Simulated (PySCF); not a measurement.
# C3H3F (SMILES C=C[C]F) at U-r2SCAN/cc-pV(T+d)Z (max memory mb 1860)

What is the vertical ionisation energy of C3H3F at U-r2SCAN/cc-pV(T+d)Z (max memory mb 1860)? Input form: a Python script.

The results are computed with PySCF 2.14.0.

## (1) The structure to begin with

The species is C3H3F (7 atoms), meant as a triplet with charge 0. As SMILES, `C=C[C]F`. The shape is that of a GFN2-xTB optimisation. This is one conformer, not always the lowest.

Bond lengths: C1–C2 1.381 Å, C2–C3 1.354 Å, C3–F4 1.321 Å, C1–H5 1.074 Å, C1–H6 1.074 Å, C2–H7 1.081 Å. Angles: C1–C2–C3 125.0°, C2–C3–F4 129.5°, C1–C2–H7 119.1°, C3–C2–H7 115.9°, C2–C1–H5 121.2°, C2–C1–H6 120.2°, H5–C1–H6 118.6°.

## (2) A single-point energy at U-r2SCAN/cc-pV(T+d)Z (max memory mb 1860)

The input, run.py:

```python
from pyscf import gto, dft

molecule = gto.M(
    atom='''
C     -0.104861     1.657970    -0.683911
C      0.405290    -0.195889     1.079884
C      0.019691    -2.701212     0.729850
F     -0.883315    -3.904987    -1.262261
H     -0.868877     1.192776    -2.506325
H      0.260196     3.607355    -0.251579
H      1.171857     0.343987     2.894342
''',
    unit='bohr',
    spin=2,
    basis='cc-pv(t+d)z',
    verbose=3,
    max_memory=1860,
)

mf = dft.UKS(molecule)
mf.xc = 'r2scan'
mf.conv_tol = 1e-10
mf.grids.level = 4
mf.kernel()
if not mf.converged:
    mf = mf.newton().run(mf.mo_coeff, mf.mo_occ)

e_final = mf.e_tot
print('E(%s) = %.9f' % ('R2SCAN', e_final))
```

The run is started by

```
$ OMP_NUM_THREADS=1 python run.py
```

The program printed:

```text
WARN: HOMO -0.186499616177043 >= LUMO -0.216968084289752

WARN: HOMO -0.137614064729672 >= LUMO -0.147647363219958

converged SCF energy = -215.789617224944  <S^2> = 2.0509947  2S+1 = 3.033806
E(R2SCAN) = -215.789617225
```

Run time: 3.2 min. Hardware: 1 thread of Arm Neoverse V1, shared host; peak memory 1.3 GiB.

## (3) The doublet cation, same level

The input, calc.py:

```python
from pyscf import gto, dft

system = gto.M(
    atom=[
    ('C', (-0.055490, 0.877360, -0.361910)),
    ('C', (0.214470, -0.103660, 0.571450)),
    ('C', (0.010420, -1.429420, 0.386220)),
    ('F', (-0.467430, -2.066430, -0.667960)),
    ('H', (-0.459790, 0.631190, -1.326290)),
    ('H', (0.137690, 1.908930, -0.133130)),
    ('H', (0.620120, 0.182030, 1.531620)),
],
    basis='cc-pv(t+d)z',
    verbose=4,
    spin=1,
    charge=1,
    max_memory=1860,
)

mf = dft.UKS(system)
mf.xc = 'r2scan'
mf.grids.level = 4
mf.conv_tol = 1e-10
mf.kernel()
if not mf.converged:
    mf = mf.newton().run(mf.mo_coeff, mf.mo_occ)

energy = mf.e_tot
print('E(%s) = %.9f' % ('R2SCAN', energy))
```

The run is started by

```
$ OMP_NUM_THREADS=1 python calc.py
```

The program printed:

```text
PySCF version 2.14.0

[... 124 lines left out ...]
converged SCF energy = -215.481418002594  <S^2> = 0.77394225  2S+1 = 2.0238006
E(R2SCAN) = -215.481418003
```

Run time: 3.1 min. Hardware: 1 thread of Arm Neoverse V1, shared host; peak memory 1.3 GiB.

## (4) What came out

Level: U-r2SCAN/cc-pV(T+d)Z (max memory mb 1860).

| quantity | value |
| --- | --- |
| triplet C3H3F: total energy | -215.78962 Eh |
| triplet C3H3F: dipole moment | 1.03 D |
| triplet C3H3F: HOMO energy (highest over α and β) | -5.11 eV |
| triplet C3H3F: LUMO energy (lowest over α and β) | -2.58 eV |
| triplet C3H3F: ⟨S²⟩ | 2.051 |
| doublet cation: total energy | -215.48142 Eh |
| doublet cation: HOMO energy (highest over α and β) | -14.21 eV |
| doublet cation: LUMO energy (lowest over α and β) | -11.48 eV |
| doublet cation: ⟨S²⟩ | 0.774 |
| vertical ionisation energy (to the doublet cation) | 8.387 eV |

What this shows: Removing an electron at fixed nuclei costs 8.39 eV (193 kcal/mol). Mulliken charges (doublet cation) run from -0.07 on C2 to +0.38 on C3; they depend strongly on the basis.
